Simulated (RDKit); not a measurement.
**H3PO (SMILES O=[PH3]) at UFF**

We compute a structure relaxation of H3PO. 

The results are computed with RDKit 2026.09.1.

## (1) Starting point

H3PO: 5 atoms, total charge 0, spin state singlet. As SMILES, `O=[PH3]`. The coordinates come from a GFN2-xTB relaxation. The run starts from this shape.

Bond lengths: O1–P2 1.453 Å, P2–H3 1.388 Å, P2–H4 1.387 Å, P2–H5 1.387 Å. Angles: O1–P2–H3 115.2°, O1–P2–H4 115.3°, O1–P2–H5 115.2°, H3–P2–H4 103.2°, H3–P2–H5 103.0°, H4–P2–H5 103.2°.

## (2) A geometry optimisation at UFF

mol.sdf

```

     RDKit          3D

  5  4  0  0  0  0  0  0  0  0999 V2000
   -1.3820   -0.3283    0.5330 O   0  0  0  0  0  0  0  0  0  0  0  0
   -0.0585   -0.0146    0.0225 P   0  0  0  0  0  5  0  0  0  0  0  0
    0.8071    0.5649    0.9394 H   0  0  0  0  0  0  0  0  0  0  0  0
    0.6637   -1.0983   -0.4549 H   0  0  0  0  0  0  0  0  0  0  0  0
   -0.0302    0.8764   -1.0400 H   0  0  0  0  0  0  0  0  0  0  0  0
  2  1  2  0
  3  2  1  0
  4  2  1  0
  5  2  1  0
M  END
$$$$
```

ff.py

```python
# UFF minimise with RDKit
import json
import numpy as np
from rdkit import Chem
from rdkit.Chem import AllChem

m = Chem.MolFromMolFile("mol.sdf", removeHs=False)
symbols = [a.GetSymbol() for a in m.GetAtoms()]
start = m.GetConformer().GetPositions().copy()

ff = AllChem.UFFGetMoleculeForceField(m)
e0 = ff.CalcEnergy()
print(f"start   E = {e0:.5f} kcal/mol")
path, flag, n = [], 1, 0
while flag and n < 2000:
    flag = ff.Minimize(maxIts=50, forceTol=0.0001)
    n += 50
    path.append((n, ff.CalcEnergy(), m.GetConformer().GetPositions().tolist()))
    print(f"{n:5d}   E = {path[-1][1]:.5f} kcal/mol")
print("converged" if flag == 0 else "iteration limit reached")
final = m.GetConformer().GetPositions()
for a, p in zip(symbols, final):
    print(f"{a:<2} {p[0]:11.5f} {p[1]:11.5f} {p[2]:11.5f}")
print(f"energy gained {e0 - path[-1][1]:.4f} kcal/mol")
json.dump(dict(symbols=symbols, start=start.tolist(), start_energy=e0, energy=path[-1][1], final=final.tolist(), path=path, success=flag == 0), open("results.json", "w"))
```

Run with:

```console
$ python ff.py
```

The program printed:

```text
start   E = 4.73729 kcal/mol
   50   E = 0.00000 kcal/mol
converged
O     -1.35798    -0.32114     0.52389
P      0.01889     0.00448    -0.00728
H      0.79290     0.58114     1.01751
H      0.63990    -1.17635    -0.45650
H     -0.09360     0.91198    -1.07762
energy gained 4.7373 kcal/mol
```

Wall time 0.2 s (1 thread of Intel Xeon Platinum 8488C (Sapphire Rapids), shared host).

After the run. Bond lengths: O1–P2 1.511 Å, P2–H3 1.408 Å, P2–H4 1.408 Å, P2–H5 1.408 Å. Angles: O1–P2–H3 109.5°, O1–P2–H4 109.5°, O1–P2–H5 109.5°, H3–P2–H4 109.5°, H3–P2–H5 109.5°, H4–P2–H5 109.5°.

## (3) What came out

At UFF:

```
                      quantity       value
steric energy (arbitrary zero)  0.00000 Eh
```

**Reading.** At the final geometry: Bond lengths: O1–P2 1.511 Å, P2–H3 1.408 Å, P2–H4 1.408 Å, P2–H5 1.408 Å. Angles: O1–P2–H3 109.5°, O1–P2–H4 109.5°, O1–P2–H5 109.5°, H3–P2–H4 109.5°, H3–P2–H5 109.5°, H4–P2–H5 109.5°.
